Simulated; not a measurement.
Rock-salt SrSe, treated with r²SCANh (plane waves, PAW).

Numerical settings: plane-wave cutoff 520 eV, 8×8×8 k mesh, Fermi–Dirac smearing 0.01 eV, scalar-relativistic PAW data made under PBE.

Pressure at four volumes; x = ln(V/30.796 Å³). One pressure is withheld.

| V (Å³/atom) | x | P (GPa) |
|---|---|---|
| 29.256 | -0.0513 | ? |
| 29.882 | -0.0301 | 1.47 |
| 30.796 | 0.0000 | 0.01 |
| 32.336 | 0.0488 | -1.98 |

Pass a parabola P(x) through the three rows shown, estimate the bulk modulus and its pressure derivative near zero pressure, and predict the withheld pressure.

Slopes between the rows: (0.01 − (1.47))/(0.0000 − (-0.0301)) = -48.50 and (-1.98 − (0.01))/(0.0488 − (0.0000)) = -40.78 GPa. Their difference over the span 0.0789 is c = 7.72/0.0789 = 97.8 GPa, so P(x) = 1.47 + (-48.50)(x − (-0.0301)) + 97.8 (x − (-0.0301))(x − (0.0000)). At the middle row B = −dP/dx = −[-48.50 + 97.8 × 0.0301] = 45.6 GPa, and B′ = dB/dP = 2c/B = 4.3. At x = -0.0513 the parabola gives 2.60 GPa; the run gives 2.60 GPa. The Birch–Murnaghan fit to the energies at all volumes has B0 = 45.3 GPa and B′ = 4.3.

The program is a quantum-chemistry and plane-wave code.
